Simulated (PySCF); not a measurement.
Cartesian coordinates (Å):
SMILES: C=C[N]
```xyz
6

C     -0.6919     0.1074    -0.1858
C      0.6441    -0.0669     0.1764
N      1.2454    -1.2088     0.2300
H     -1.3032    -0.7445    -0.4474
H     -1.1314     1.0939    -0.2094
H      1.2370     0.8190     0.4362
```
Charge 0, spin multiplicity 3.

Question: Give the highest occupied spin orbital, dipole moment and total energy at the level B3LYP-D3(BJ)/def2-TZVP run with PySCF.

Answer: 
```
Property                             Result
-----------------------------  ------------
highest occupied spin orbital      -7.00 eV
dipole moment                        2.60 D
total energy                   -132.7127 Ha
```
